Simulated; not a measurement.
System: AlH, charge 0, multiplicity 1. 
Structure (B3LYP-D3(BJ)/def2-TZVP minimum search):
```
Al
H 1 1.6619
```
Charge 0, spin multiplicity 1.

Basis-set convergence of Hartree-Fock and MP2 correlation energies (hartree) with the program. Cores are frozen in the correlated levels unless marked. Spin-orbit coupling is left out. No relativistic terms.

The Hartree-Fock reference is unstable (checked in the largest basis), which strains HF and MP2. 

```
basis            functions       E(HF)  E(corr, MP2)
---------------  ---------  ----------  ------------
aug-cc-pV(D+d)Z         41  -242.45598      -0.05445
aug-cc-pV(T+d)Z         78  -242.46246      -0.06320
aug-cc-pV(Q+d)Z        135  -242.46409      -0.06649
```

Extrapolating the two largest sets (X = 3 and 4) as X^-3: E(corr) = (64·(-0.06649) - 27·(-0.06320))/37 = -0.0689 Eh, an estimate of the basis-set limit. The largest set recovers 96.5 % of it, the smallest 79.0 %.
